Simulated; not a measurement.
C3H9NO can be A, `CCC(N)O`, or B, `CC(N)CO`.

Computed with an electronic-structure code on PBE0-D4/def2-TZVP structures; ΔE is electronic, products minus reactants. CBS: MP2 limit from def2 TZ/QZ plus the TZ coupled-cluster correction, frozen cores. Functionals use def2-TZVPP. B3LYP here is the variant with VWN-RPA as its local correlation; programs differ in this. One conformer a species, not always the lowest.

(1) Which isomer does CCSD(T)/CBS put lower? Give the gap. (Estimate.)

(2) Give E(B) − E(A) in kJ/mol with CCSD(T)/def2-SVP, CCSD(T)/def2-TZVPP, CCSD/def2-TZVPP, LDA (SPW92), B2PLYP, B3LYP, ωB97M-V. (An estimate is asked.)

(3) Does the order hold for the free energy at 298.15 K (harmonic terms from PBE0-D4)? (An estimate is asked.)

Largest T1 diagnostic: 0.010.

## Answers

(1) The calculation gave: A, by 17.3 kJ/mol.

(2) Computed: CCSD(T)/def2-SVP 14.9, CCSD(T)/def2-TZVPP 16.1, CCSD/def2-TZVPP 16.9, LDA (SPW92) 14.2, B2PLYP 18.1, B3LYP 19.2, ωB97M-V 17.0. None reverses the order clearly.

(3) The calculation gave: Yes: G(B) − G(A) = +19.9 kJ/mol, for one conformer each.

Leaving LDA and LC-ωPBE aside and taking each functional with its dispersion term where it has one, the values, not all of them listed here, spread over 3.9 kJ/mol, from revPBE-D4 to B97M-V. LDA lies −3.4 kJ/mol from PBE without D4. In def2-TZVPP, CCSD(T) changes the Hartree–Fock value by −6.2 kJ/mol (the triples alone add −0.8 kJ/mol) and MP2 changes it by −6.4 kJ/mol.

Wall times of runs on species here (14 atoms): revPBE-D4/def2-TZVPP single point (2 runs), 2.5 s each; PBE0-D4/def2-TZVPP single point (2 runs), 3.4 s each; wB97M-V/def2-TZVPP single point (2 runs), 13 to 14 s each; CCSD(T)/def2-TZVPP single point (2 runs), 5 to 5.1 min each. They ran on 4 threads of Arm Neoverse V1 or Arm Neoverse V2. The hosts were shared, so the times are rough. The program was a development build.
